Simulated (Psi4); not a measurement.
**CHS (thioformyl radical), step by step**

We compute a structure relaxation (UBP86/6-31G*), then vibrational wavenumbers, then a single-point energy (UMP2/def2-TZVPP), then the excited states (TD-BP86/6-31G*) of CHS (thioformyl radical). 

The results are computed with Psi4 1.11.

## 1. Starting point

CHS: 3 atoms, total charge 0, spin state doublet. SMILES: `[CH]=S`. The shape is that of a GFN2-xTB optimisation. The run starts from this shape.

Bond lengths: C1–S2 1.564 Å, C1–H3 1.076 Å. Angles: S2–C1–H3 129.0°.

## 2. A geometry optimisation at UBP86/6-31G(d) (density fitting, Cartesian functions) (run 1)

File calc.py:

```python
import psi4

psi4.set_memory('1600 MB')
psi4.set_num_threads(1)
psi4.core.set_output_file('output.dat', False)

m = psi4.geometry("""
0 2
C     -0.162530     0.369280    -0.045900
S      1.131220    -0.233320     0.594460
H     -0.968690    -0.135960    -0.548560
""")

options = {'basis': '6-31G*', 'reference': 'uks', 'geom_maxiter': 60}
psi4.set_options(options)

e_tot, wfn = psi4.optimize('bp86', return_wfn=True)
print('E =', round(e_tot, 9))
print(m.to_string(dtype='xyz', units='Angstrom'))
```

On the command line:

```
$ python calc.py
```

output.dat:

```text
[...]
  Running in cs symmetry.
[...]
  Nuclear repulsion =   38.964786270662806
[...]
  Multiplicity = 2
[...]
  Nalpha       = 12
  Nbeta        = 11
[...]
    Number of basis functions: 36
[...]
   @DF-UKS iter   1:  -436.63832425579983   -3.81538e-02   2.04554e-02 DIIS/ADIIS
[...]
   @DF-UKS iter   9:  -436.82814274924846   -5.11591e-13   3.05871e-09 DIIS
[...]
   @S^2 Observed:                7.529118248E-01
[...]
    Orbital Energies [Eh]
    ---------------------
    Alpha Occupied:
       1Ap   -88.153357     2Ap    -9.995247     3Ap    -7.716871
       4Ap    -5.737366     1App   -5.736691     5Ap    -5.732514
       6Ap    -0.744580     7Ap    -0.535348     8Ap    -0.390821
       2App   -0.308265     9Ap    -0.305121    10Ap    -0.171986
    Alpha Virtual:
       3App   -0.128251    11Ap     0.044941    12Ap     0.112424
      13Ap     0.240152     4App    0.319209    14Ap     0.323671
      15Ap     0.356154    16Ap     0.474641     5App    0.518471
      17Ap     0.522381    18Ap     0.682163     6App    0.682580
       7App    0.693332    19Ap     0.731101    20Ap     0.861199
[...]
  @DF-UKS Final Energy:  -436.82814274924846
   => Energetics <=
    Nuclear Repulsion Energy =             38.3668893083086502
    One-Electron Energy =                -677.2661426682561796
    Two-Electron Energy =                 233.4722756810010083
    DFT Exchange-Correlation Energy =     -31.4011650703018681
    Empirical Dispersion Energy =           0.0000000000000000
    VV10 Nonlocal Energy =                  0.0000000000000000
    Total Energy =                       -436.8281427492484568
[...]
 Multipole Moments:
 ------------------------------------------------------------------------------------
     Multipole            Electronic (a.u.)      Nuclear  (a.u.)        Total (a.u.)
 ------------------------------------------------------------------------------------
 L = 1.  Multiply by 2.5417464519 to convert [e a0] to [Debye]
 Dipole X            :          1.5261066           -1.8636485           -0.3375419
 Dipole Y            :         -0.2349997           -0.0656606           -0.3006603
 Dipole Z            :          0.0000000            0.0000000            0.0000000
 Magnitude           :                                                    0.4520301
[...]
  -Total Gradient:
     Atom            X                  Y                   Z
    ------   -----------------  -----------------  -----------------
       1       -0.000019155008    -0.000070132870     0.000000000000
       2        0.000004011330     0.000021550740     0.000000000000
       3        0.000030480772     0.000051198198     0.000000000000
[...]
    Final optimized geometry and variables:
    Molecular point group: cs
    Full point group: Cs
    Geometry (in Angstrom), charge = 0, multiplicity = 2:
    C           -1.019494348562     0.442597537170     0.000000000000
    S            0.445704275573    -0.164056819500     0.000000000000
    H           -2.000502640956    -0.065422205473     0.000000000000
[...]
```

The script printed:

```text
Some dependencies such as QCElemental have not yet finished migration to pydantic v2. If issues are encountered please downgrade pydantic or upgrade QCElemental as appropriate
Optimizer: Optimization complete!
E = -436.828142749
3
0 2 CHS
C                    -1.019494348562     0.442597537170     0.000000000000
S                     0.445704275573    -0.164056819500     0.000000000000
H                    -2.000502640956    -0.065422205473     0.000000000000
```

Wall time 19 s (1 thread of AMD EPYC, shared host); peak memory 0.29 GiB.

Step by step:

```tsv
step	energy from the first frame kept (eV)	largest force (eV/Å)
0	0.0000	1.0812
1	-0.0261	0.1137
2	-0.0263	0.0319
3	-0.0264	0.0037
```

After the run. Bond lengths: C1–S2 1.586 Å, C1–H3 1.105 Å. Angles: S2–C1–H3 130.1°.

## 3. The harmonic vibrations at UBP86/6-31G(d) (density fitting, Cartesian functions) (run 2)

File job.in:

```
memory 1600 MB

molecule m {
  0 2
  C     -0.176239     0.369890    -0.053365
  S      1.137693    -0.233565     0.597990
  H     -1.010791    -0.135451    -0.571646
}

set reference uks
set t 298.15
set rotational_symmetry_number 1

frequency("bp86/6-31G*")
```

On the command line:

```
$ psi4 -i job.in -o job.out -n 1
```

job.out, cut to the lines that bear on the results:

```text
[...]
  Running in cs symmetry.
[...]
  Nuclear repulsion =   38.366875361373580
[...]
  Multiplicity = 2
[...]
  Nalpha       = 12
  Nbeta        = 11
[...]
    Number of basis functions: 36
[...]
   @DF-UKS iter   1:  -436.65640688425572   -8.81741e-02   1.94348e-02 DIIS/ADIIS
[...]
  Running in c1 symmetry.
[...]
   @DF-UKS iter  13:  -436.82814275016347   -2.84217e-13   9.51706e-09 DIIS
[...]
   @S^2 Observed:                7.529118155E-01
[...]
  @DF-UKS Final Energy:  -436.82814275016347
   => Energetics <=
    Nuclear Repulsion Energy =             38.3668653226281720
    One-Electron Energy =                -677.2660958717904123
    Two-Electron Energy =                 233.4722513670576518
    DFT Exchange-Correlation Energy =     -31.4011635680588839
    Empirical Dispersion Energy =           0.0000000000000000
    VV10 Nonlocal Energy =                  0.0000000000000000
    Total Energy =                       -436.8281427501634653
[...]
 Multipole Moments:
[...]
  -Total Gradient:
     Atom            X                  Y                   Z
    ------   -----------------  -----------------  -----------------
       1       -0.000017888595    -0.000068976007     0.000000213239
       2        0.000004375956     0.000021335258    -0.000000064562
       3        0.000028849895     0.000050256706    -0.000000174448
[...]
  ==> Harmonic Vibrational Analysis <==
[...]
  Freq [cm^-1]                 851.2016           1159.9048           3011.6287
[...]
  IR activ [km/mol]            61.5100             11.4904             22.5367
[...]
  Total E_0, Enthalpy at 0 [K]                                                         -436.81670012 [Eh]
[...]
  Total H, Enthalpy at  298.15 [K]                                                     -436.81283885 [Eh]
[...]
  Total G, Gibbs energy at  298.15 [K]                                                 -436.83967794 [Eh]
[...]
```

Wall time 56 s (1 thread of AMD EPYC, shared host); peak memory 0.29 GiB.

## 4. The energy at UMP2/def2-TZVPP (density fitting, density fitting for correlation) (run 3)

File calc.inp:

```
memory 1600 MB

molecule geom {
  0 2
  C
  S 1 1.585824
  H 1 1.104745 2 130.13072
}

set globals {
  reference       uhf
  num_frozen_docc 6
}

e = energy('mp2/def2-TZVPP')
print_variables()
```

On the command line:

```
$ psi4 -n 1 calc.inp calc.out
```

calc.out:

```text
[...]
  Running in cs symmetry.
[...]
  Nuclear repulsion =   38.366881353416780
[...]
  Multiplicity = 2
[...]
  Nalpha       = 12
  Nbeta        = 11
[...]
    Number of basis functions: 87
[...]
   @DF-UHF iter   1:  -435.89475154557954   -6.08238e-01   3.37780e-03 DIIS/ADIIS
[...]
   @DF-UHF iter  30:  -435.92897507355445   -1.30740e-12   6.67975e-09 DIIS
[...]
   @S^2 Observed:                1.070542912E+00
[...]
    Orbital Energies [Eh]
    ---------------------
    Alpha Occupied:
       1Ap   -91.973933     2Ap   -11.325422     3Ap    -8.978678
       4Ap    -6.663692     5Ap    -6.658702     1App   -6.649371
       6Ap    -1.081933     7Ap    -0.796638     8Ap    -0.591473
       9Ap    -0.518831     2App   -0.449649    10Ap    -0.341074
    Alpha Virtual:
       3App    0.041227    11Ap     0.166461    12Ap     0.212461
      13Ap     0.257958    14Ap     0.304373     4App    0.325941
      15Ap     0.374799    16Ap     0.431042    17Ap     0.463697
       5App    0.469423    18Ap     0.519048     6App    0.520742
      19Ap     0.569177     7App    0.613716    20Ap     0.702415
[...]
  @DF-UHF Final Energy:  -435.92897507355445
   => Energetics <=
    Nuclear Repulsion Energy =             38.3668813534167796
    One-Electron Energy =                -677.1206472981758679
    Two-Electron Energy =                 202.8247908712045842
    Total Energy =                       -435.9289750735544544
  UHF NO Occupations:
  HONO-2 :    9 Ap 1.9919006
  HONO-1 :    2App 1.8408033
[...]
 Multipole Moments:
 ------------------------------------------------------------------------------------
     Multipole            Electronic (a.u.)      Nuclear  (a.u.)        Total (a.u.)
 ------------------------------------------------------------------------------------
 L = 1.  Multiply by 2.5417464519 to convert [e a0] to [Debye]
 Dipole X            :          0.4552856           -0.7736027           -0.3183171
 Dipole Y            :         -1.3428582            1.6967720            0.3539139
 Dipole Z            :          0.0000000            0.0000000            0.0000000
 Magnitude           :                                                    0.4760051
[...]
```

Run time: 6.3 s. Hardware: 1 thread of AMD EPYC, shared host; peak memory 0.21 GiB.

## 5. The excited states at TD-BP86/6-31G(d) (density fitting, Cartesian functions, save jk yes) (run 4)

File chs.inp:

```
memory 1.6 GB

molecule geom {
  0 2
  C
  S 1 R2
  H 1 R3 2 A3

  R2 = 1.585824
  R3 = 1.104745
  A3 = 130.13072
  units angstrom
}

set globals {
  basis     6-31G*
  reference uks
  save_jk   true
}

from psi4.driver.procrouting.response.scf_response import tdscf_excitations
result, w = energy("bp86", return_wfn=True)
states = tdscf_excitations(w, states=6, tda=False)
print_variables()
```

On the command line:

```
$ psi4 -i chs.inp -o chs.out -n 1
```

chs.out, cut to the lines that bear on the results:

```text
[...]
  Running in cs symmetry.
[...]
  Nuclear repulsion =   38.366881353416780
[...]
  Multiplicity = 2
[...]
  Nalpha       = 12
  Nbeta        = 11
[...]
    Number of basis functions: 36
[...]
   @DF-UKS iter   1:  -436.65640675093493   -8.81737e-02   1.94348e-02 DIIS/ADIIS
[...]
   @DF-UKS iter  10:  -436.82814274896282   -5.15678e-09   6.73893e-07 DIIS
[...]
   @S^2 Observed:                7.529114367E-01
[...]
  @DF-UKS Final Energy:  -436.82814274896282
   => Energetics <=
    Nuclear Repulsion Energy =             38.3668813534167796
    One-Electron Energy =                -677.2660793594616280
    Two-Electron Energy =                 233.4722186292647450
    DFT Exchange-Correlation Energy =     -31.4011633721827117
    Empirical Dispersion Energy =           0.0000000000000000
    VV10 Nonlocal Energy =                  0.0000000000000000
    Total Energy =                       -436.8281427489628186
[...]
 Multipole Moments:
 ------------------------------------------------------------------------------------
     Multipole            Electronic (a.u.)      Nuclear  (a.u.)        Total (a.u.)
 ------------------------------------------------------------------------------------
 L = 1.  Multiply by 2.5417464519 to convert [e a0] to [Debye]
 Dipole X            :          0.3666730           -0.7736027           -0.4069297
 Dipole Y            :         -1.4999516            1.6967720            0.1968204
 Dipole Z            :          0.0000000            0.0000000            0.0000000
 Magnitude           :                                                    0.4520288
[...]
**********                               WARNING                                **********
**********       The names of excited state variables changed between 1.5       **********
[...]
**********                               WARNING                                **********
**********  Length-gauge rotatory strengths are **NOT** gauge-origin invariant  **********
[...]
                                    Excitation Energy         Total Energy        Oscillator Strength             Rotatory Strength
[...]
Excited State    1 (1 App):   0.04261 au   1069.30 nm f = 0.0002
[...]
Excited State    3 (1 App):   0.14350 au   317.51 nm f = 0.0005
[...]
Excited State    4 (1 Ap):   0.15610 au   291.89 nm f = 0.0112
[...]
Excited State    5 (1 App):   0.17253 au   264.08 nm f = 0.0000
[...]
Excited State    6 (1 Ap):   0.21360 au   213.31 nm f = 0.0048
[...]
```

Run time: 26 s. Hardware: 1 thread of AMD EPYC, shared host; peak memory 0.27 GiB.

The roots found:

```tsv
excited state	energy (eV)	strength	label
1	1.159	0.0002	App 1
2	3.644	0.0024	Ap 1
3	3.905	0.0005	App 1
4	4.248	0.0112	Ap 1
5	4.695	0.0000	App 1
6	5.812	0.0048	Ap 1
```

## 6. Summary of results

```
                                                                           quantity             value
                                       run 1, UBP86/6-31G*: total energy at the end     -436.82814 Eh
                                                 run 1, UBP86/6-31G*: dipole moment            1.15 D
                            run 1, UBP86/6-31G*: HOMO energy (highest over α and β)          -4.68 eV
                             run 1, UBP86/6-31G*: LUMO energy (lowest over α and β)          -3.49 eV
                                                          run 1, UBP86/6-31G*: ⟨S²⟩             0.753
                                    run 2, UBP86/6-31G*: lowest harmonic wavenumber          851 cm⁻¹
                                   run 2, UBP86/6-31G*: highest harmonic wavenumber         3012 cm⁻¹
                                             run 2, UBP86/6-31G*: zero-point energy       30.0 kJ/mol
     run 2, UBP86/6-31G*: ideal-gas entropy at 298.15 K (symmetry number 1 as used)  56.5 cal/(mol K)
                                               run 3, UMP2/def2-TZVPP: total energy     -436.21467 Eh
 run 3, UMP2/def2-TZVPP: HOMO energy (Hartree–Fock orbitals) (highest over α and β)          -9.28 eV
  run 3, UMP2/def2-TZVPP: LUMO energy (Hartree–Fock orbitals) (lowest over α and β)           1.12 eV
                run 3, UMP2/def2-TZVPP: correlation energy (6 core orbitals frozen)        -285.7 mEh
                          run 3, UMP2/def2-TZVPP: ⟨S²⟩ of the reference determinant             1.071
                           run 4, TD-BP86/6-31G*: ground-state or mean-field energy     -436.82814 Eh
                      run 4, TD-BP86/6-31G*: dipole moment (BP86 Kohn–Sham density)            1.15 D
run 4, TD-BP86/6-31G*: HOMO energy (BP86 Kohn–Sham orbitals) (highest over α and β)          -4.68 eV
 run 4, TD-BP86/6-31G*: LUMO energy (BP86 Kohn–Sham orbitals) (lowest over α and β)          -3.49 eV
                           run 4, TD-BP86/6-31G*: ⟨S²⟩ of the reference determinant             0.753
                                    run 4, TD-BP86/6-31G*: lowest excitation energy           1.16 eV
```

In words: The optimisation (run 1, UBP86/6-31G*) took 4 steps and changed the energy by -0.026 eV. All 3 modes (run 2, UBP86/6-31G*) are real, so the shape is a minimum at this level. ⟨S²⟩ (run 3, UMP2/def2-TZVPP) is 1.07 where a pure doublet has 0.75: the reference is spin-contaminated. The brightest of the 6 transitions from the ground state lies at 4.25 eV (292 nm, f = 0.011); the lowest, at 1.16 eV, has f = 0.000. Roots above 4.7 eV lie over the negative of the HOMO energy, where those of Rydberg kind are poorly described; valence roots are less touched.
